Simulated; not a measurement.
`NC#CF` and `CCC#CF` differ in one atom or group.

PBE0-D4/def2-TZVP geometries, multiplicity 1. Each molecule was computed in one conformer, which needn't be the lowest.

| property | `NC#CF` |
| --- | --- |
| size of the dipole moment (B3LYP/def2-TZVPP) / D | 2.21 |
| LUMO energy (B3LYP/def2-TZVPP) / eV | 0.38 |
| size of the dipole moment (PBE/def2-TZVPP) / D | 2.12 |
| HOMO–LUMO gap (B3LYP/def2-TZVPP) / eV | 6.66 |
| HOMO energy (ωB97M-V/def2-TZVPP) / eV | -8.74 |
| HOMO energy (PBE0/def2-TZVPP) / eV | -6.49 |

Question: Give the same properties after the change, and the shifts. (An estimate is asked.)

Answer: the program gave:
```json
{"property": "size of the dipole moment (B3LYP/def2-TZVPP) / D", "`CCC#CF`": "1.34", "shift": "-0.87"}
{"property": "LUMO energy (B3LYP/def2-TZVPP) / eV", "`CCC#CF`": "0.73", "shift": "0.35"}
{"property": "size of the dipole moment (PBE/def2-TZVPP) / D", "`CCC#CF`": "1.18", "shift": "-0.94"}
{"property": "HOMO–LUMO gap (B3LYP/def2-TZVPP) / eV", "`CCC#CF`": "8.08", "shift": "1.42"}
{"property": "HOMO energy (ωB97M-V/def2-TZVPP) / eV", "`CCC#CF`": "-9.85", "shift": "-1.11"}
{"property": "HOMO energy (PBE0/def2-TZVPP) / eV", "`CCC#CF`": "-7.57", "shift": "-1.08"}
```

With PBE0 the HOMO falls by 1.08 eV and the LUMO rises by 0.30 eV, so the gap widens by about 1.38 eV. PBE moves the HOMO by -1.11 eV and ωB97M-V by -1.11 eV. The zero-point energy changes by 105.7 kJ/mol with +12 modes. Dipoles are sizes alone; their direction can turn.

B3LYP here is the variant with VWN-RPA as its local correlation; programs differ in this.

Positive LUMOs are unbound, so they and the gaps depend on the basis.

Wall-clock times of runs on species here (6 to 10 atoms): PBE0-D4/def2-TZVPP single point (2 runs), 1.1 to 3.8 s each; B97M-V/def2-TZVPP single point (2 runs), 2 to 14 s each; wB97M-V/def2-TZVPP single point (2 runs), 2.8 to 16 s each; PBE0-D4/def2-TZVP relaxation (2 runs), 14 to 31 s each; PBE0-D4/def2-TZVP vibrational analysis (2 runs), 45 s to 3.1 min each. They ran on 2 threads of Arm Neoverse V1 or Intel Xeon 6975P-C. The hosts were shared, and the program was a development build.
